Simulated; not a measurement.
Species: AlH3, net charge 0, singlet state. 
Structure (B3LYP-D3(BJ)/def2-TZVP minimum search):
```xyz
4

Al     0.0000     0.0000     0.0000
H      0.6795    -0.4285     1.3607
H     -0.3300     1.5209    -0.2737
H     -0.3495    -1.0923    -1.0870
```

Basis-set convergence of Hartree-Fock and CCSD(T) correlation energies (hartree) with the program. Valence correlation only, unless marked. Spin-orbit coupling is left out. Non-relativistic.

```tsv
basis	functions	E(HF)	E(corr, CCSD(T))
cc-pV(D+d)Z	38	-243.63639	-0.10228
cc-pV(T+d)Z	81	-243.64601	-0.11895
cc-pV(Q+d)Z	154	-243.64896	-0.12359
cc-pV(5+d)Z	265	-243.64958	-0.12480
```

Extrapolating the two largest sets (X = 4 and 5) as X^-3: E(corr) = (125·(-0.12480) - 64·(-0.12359))/61 = -0.1261 Eh, an estimate of the basis-set limit. The largest set recovers 99.0 % of it, the smallest 81.1 %.
